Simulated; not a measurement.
The input, for the program:

```yaml
crystal:
  periodic: [false, false, false]
  atoms:
    - {symbol: W, position_ang: [-0.000745, 0.000000, 0.340097]}
    - {symbol: Si, position_ang: [0.008021, 0.000000, -2.022534]}
    - {symbol: H, position_ang: [-0.043853, 1.238202, -2.837273]}
    - {symbol: H, position_ang: [-0.043853, -1.238202, -2.837273]}
basis:
  gaussian: {orbitals: def2-mTZVP}
total_charge: 1
magnetization: {spin_polarized: false, initial_magnetization: 4}
correlation: {method: ccsd_t, electrons: outside_noble_gas}
output: {forces: true}
```

```sh
$ dft run in.yaml --threads 1 --pin off --events-out ev --progress --plain --max-ram 2393MiB
```

**Question.** What does the program do with this input?

**Answer.** Refused. The input was made wrong on purpose (multiplicity of wrong parity), so the run isn't a sound calculation of what was asked.
```
Error: a molecule whose nuclei and cores have a total charge of 30 cannot have a net charge of 1 together with 4 unpaired electrons
```

Time and hardware: the CCSD(T)/def2-mTZVP run behind this (4 atoms in its input) lasted 0.03 s of wall time on one thread of Arm Neoverse V2. The host was shared with other jobs. The program was a development build.
